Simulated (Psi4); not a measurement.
C₂H₅O (SMILES [CH2-]CO), charge -1, singlet, at the geometry of the source list (a gas-phase anion, which may not be bound at this level). Base run: HF/3-21G (Psi4).

Psi4 was given this input:
```
memory 2 GB

molecule {
-1 1
  C     1.12145800   -0.48206800    0.00000000
  C    -0.04672300    0.47777600    0.00000000
  O    -1.23680600   -0.30935500    0.00000000
  H    -1.99334600    0.29984000    0.00000000
  H    -0.00416600    1.12582200    0.88693300
  H    -0.00416600    1.12582200   -0.88693300
  H     1.08187600   -1.11892000    0.88588100
  H     1.08187600   -1.11892000   -0.88588100
}

set basis 3-21g

energy('scf')
print_variables()
```

The base run was repeated with changes; each row names its change, and settings that it needs were set with it.

| change | ΔE vs base (eV) | point group used | SCF cycles |
|---|---|---|---|
| base | 0.00 | cs | 9 |
| molecule keys = symmetry c1 | 0.00 | c1 | 9 |
| jitter_ang = 0.002 | 0.00 | c1 | 9 |
| molecule keys = symmetry c1, no_reorient, no_com | 0.00 | c1 | 9 |
| molecule keys = no_reorient | 0.00 | cs | 9 |

A gas-phase anion may not be bound at this level; its values then depend on the basis.
